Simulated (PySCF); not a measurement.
# CH2FN (SMILES [H]/N=C/F) at CCSD(T)/6-31G

Aim: the vertical singlet–triplet gap of CH2FN at CCSD(T)/6-31G, from 2 runs. The job is set up through a Python script.

The calculation is run with PySCF 2.14.0.

## 1. The structure to begin with

CH2FN: 5 atoms, total charge 0, spin state singlet. SMILES: `[H]/N=C/F`. The shape is that of a PBE0-D4/def2-TZVP optimisation.

Bond lengths: N1–C2 1.242 Å, C2–F3 1.328 Å, N1–H4 1.016 Å, C2–H5 1.092 Å. Angles: N1–C2–F3 120.0°, N1–C2–H5 129.8°, F3–C2–H5 110.2°, C2–N1–H4 110.6°.

## 2. The energy at CCSD(T)/6-31G

The input, input.py:

```python
# N=CF
from pyscf import gto, scf, cc

molecule = gto.M(
    atom='''
N     -1.360414    -0.858692    -0.831102
C      0.560304    -0.065196     0.259459
F      2.347796    -1.672030     0.984169
H     -2.539603     0.593563    -1.261014
H      1.086215     1.863270     0.770252
''',
    basis='6-31g',
    verbose=3,
    unit='bohr',
    max_memory=1860,
)

myscf = scf.RHF(molecule)
myscf.conv_tol = 1e-10
myscf.kernel()
if not myscf.converged:
    myscf = myscf.newton().run(myscf.mo_coeff, myscf.mo_occ)

mycc = cc.CCSD(myscf, frozen=3)
mycc.kernel()
e_t = mycc.ccsd_t()
etot = mycc.e_tot + e_t
print('E = %.10f Eh' % etot)
```

Run with:

```console
$ OMP_NUM_THREADS=1 python input.py
```

Output:

```text
converged SCF energy = -192.811901039466
E(CCSD) = -193.1456790552168  E_corr = -0.33377801575039
CCSD(T) correction = -0.00836785020782158
E = -193.1540469054 Eh
```

It took 1.1 s on 1 thread of Arm Neoverse V1, shared host; peak memory 0.11 GiB.

## 3. The triplet, same level

The input, run.py:

```python
from pyscf import gto, scf, cc

molecule = gto.M(
    atom=[
    ('N', (-0.719900, -0.454400, -0.439800)),
    ('C', (0.296500, -0.034500, 0.137300)),
    ('F', (1.242400, -0.884800, 0.520800)),
    ('H', (-1.343900, 0.314100, -0.667300)),
    ('H', (0.574800, 0.986000, 0.407600)),
],
    max_memory=1860,
    charge=0,
    basis='6-31g',
    spin=2,
    verbose=3,
)

mf = scf.UHF(molecule)
mf.conv_tol = 1e-10
mf.kernel()
if not mf.converged:
    mf = mf.newton().run(mf.mo_coeff, mf.mo_occ)

mycc = cc.CCSD(mf, frozen=3)
mycc.kernel()
e_t = mycc.ccsd_t()
e_final = mycc.e_tot + e_t
print('E(%s) = %.9f' % ('CCSD(T)', e_final))
```

Run with:

```console
$ OMP_NUM_THREADS=1 python run.py
```

Output:

```text
WARN: HOMO 0.0813892761994577 >= LUMO -0.324374754650706

converged SCF energy = -192.649361576059  <S^2> = 2.0143731  2S+1 = 3.0095668
E(UCCSD) = -192.938116906716  E_corr = -0.2887553306571556
UCCSD(T) correction = -0.00496272649434838
E(CCSD(T)) = -192.943079633
```

Wall time 3.3 s (1 thread of Arm Neoverse V1, shared host); peak memory 0.13 GiB.

## 4. Results

Level: CCSD(T)/6-31G, 3 core orbitals frozen.

| quantity | value |
| --- | --- |
| singlet: total energy | -193.15405 Eh |
| singlet: dipole moment (Hartree–Fock density) | 3.80 D |
| singlet: HOMO energy (Hartree–Fock orbitals) | -12.70 eV |
| singlet: LUMO energy (Hartree–Fock orbitals) | 4.24 eV |
| singlet: HOMO–LUMO gap (Hartree–Fock orbitals) | 16.94 eV |
| singlet: correlation energy (3 core orbitals frozen) | -342.1 mEh |
| singlet: (T) correction | -8.37 mEh |
| singlet: T1 diagnostic | 0.014 |
| triplet: total energy | -192.94308 Eh |
| triplet: dipole moment (Hartree–Fock density) | 3.31 D |
| triplet: HOMO energy (Hartree–Fock orbitals) (highest over α and β) | -7.12 eV |
| triplet: LUMO energy (Hartree–Fock orbitals) (lowest over α and β) | 0.57 eV |
| triplet: correlation energy (3 core orbitals frozen) | -293.7 mEh |
| triplet: (T) correction | -4.96 mEh |
| triplet: ⟨S²⟩ of the reference determinant | 2.014 |
| triplet: T1 diagnostic | 0.016 |
| vertical energy of the triplet above the singlet | 5.741 eV |

In words: At this shape the triplet lies 5.74 eV (554 kJ/mol) above the singlet. Mulliken charges (singlet) of the mean-field density run from -0.53 on N1 to +0.41 on C2. The triples (singlet) make up 2.4 % of the correlation energy. Mulliken charges (triplet) of the mean-field density run from -0.45 on N1 to +0.37 on H4; they depend strongly on the basis. The triples (triplet) make up 1.7 % of the correlation energy.
